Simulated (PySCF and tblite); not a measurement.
Results of a calculation; reference values are marked as such.
# Rotation: stationary points, barriers and rates

System: C₄H₆O₂, numbered as in [CH3:1]/[C:2]([OH:3])=[CH:4]\[CH:5]=[O:6].

Motion: rotation about the C4–C5 bond (torsion C2–C4–C5–O6 from 0° to 179°, rising). Geometries: GFN2-xTB; energies: PBE0/pcSseg-1 + D3(BJ); zero-point and thermal terms from GFN2-xTB harmonic modes (soft modes blended into free rotors). Rate constants are transition-state-theory values, counting equivalent paths, without tunnelling. Programs: tblite and PySCF.

| point | symmetry | E(GFN2) kcal/mol | E(DFT) kcal/mol | ZPE change kcal/mol | lowest mode cm⁻¹ | dipole D |
| --- | --- | --- | --- | --- | --- | --- |
| start | Cs | 0.0 | 0.0 | 0.00 | 73 | 3.51 |
| saddle | C1 | 9.7 | 13.1 | -0.94 | 219i | 3.76 |
| end | Cs | 2.4 | 2.1 | -0.17 | 82 | 6.05 |

```json
{"Electronic barrier": "13.1 kcal/mol", "Barrier with zero-point energy": "12.2 kcal/mol", "ΔH‡ (298 K)": "12.0 kcal/mol", "ΔS‡ (298 K, symmetry apart)": "-1.1 cal/(mol K)", "Paths": "2 equivalent paths", "End point": "a different minimum", "Mean lifetime of the start against this motion at 298 K": "86 µs", "Cost": "32 s on 1 thread of Arm Neoverse V2, shared host (rough), peak memory 0.66 GiB, launched as `OMP_NUM_THREADS=1 python ens_run.py task.json out`"}
```

| T/K | ΔG‡ kcal/mol | k s⁻¹ | ΔG kcal/mol | k back s⁻¹ |
| --- | --- | --- | --- | --- |
| 150 | 12.2 | 8.9×10⁻⁶ | 1.9 | 0.0054 |
| 200 | 12.3 | 0.33 | 1.9 | 37 |
| 250 | 12.3 | 187 | 1.9 | 7690 |
| 298 | 12.3 | 1.2×10⁴ | 1.8 | 2.5×10⁵ |
| 350 | 12.3 | 2.8×10⁵ | 1.8 | 3.6×10⁶ |
| 400 | 12.4 | 2.9×10⁶ | 1.7 | 2.5×10⁷ |
| 500 | 12.4 | 7.5×10⁷ | 1.6 | 3.9×10⁸ |

ΔG and ΔG‡ leave out symmetry numbers and mirror images; rates count paths: 2 out, 2 back.
